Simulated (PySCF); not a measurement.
Compound: C₄H₇O (charge -1).
Atom-mapped SMILES: `[CH2:1]=[C:2]([O-:3])[CH2:4][CH3:5]` (hydrogens: H6, H7 on C1; H8, H9 on C4; H10, H11, H12 on C5)

Torsions of this conformer, `[CH2:1]=[C:2]([O-:3])[CH2:4][CH3:5]`: C1–C2–C4–C5 -131°.

The closed-shell ground state was solved at several levels (PySCF, density fitting, gas phase, non-relativistic). One conformer (not necessarily the lowest) at the PBE0-D3(BJ)/def2-SVP geometry, without solvent, vibrations or thermal averaging. The geometry's basis has no diffuse functions, a weakness for an anion. Where the HOMO energy is positive, the finite basis confines the outermost electrons. No diffuse functions stand in pcJ-1, pcSseg-1 and pcSseg-2, which bears on an anion's orbital energies.

| level | basis functions | HOMO (eV) | LUMO (eV) | gap (eV) |
| --- | --- | --- | --- | --- |
| wB97X-D/def2-SVPD | 159 | -1.68 | 6.11 | 7.79 |
| PBE0/pcSseg-1 | 120 | 0.47 | 5.74 | 5.27 |
| HF/pcSseg-2 | 278 | -2.25 | 6.31 | 8.56 |

(1) What might B3LYP/pcJ-1 (205 basis functions) give for the same quantities?

(2) Over all these levels, which gives the widest orbital gap and which the narrowest?

## Answers

(1) HOMO 0.68 eV, LUMO 5.47 eV, gap 4.79 eV.

(2) HF/pcSseg-2 (Hartree–Fock, all exact exchange) has the widest, 8.56 eV, and B3LYP/pcJ-1 (global hybrid, 20 % exact exchange) the narrowest, 4.79 eV. Functional and basis both differ between the two, so the spread mixes both effects.

Wall-clock times with 12 atoms in the input: PBE0/pcSseg-1 NMR shielding, 7.5 s; HF/pcSseg-2 NMR shielding, 13 s; B3LYP/pcJ-1 indirect spin-spin coupling, 16 s; TDDFT wB97X-D/def2-SVPD, 44 s. They ran on one thread (processor not recorded). Each time covers all that its run computed.
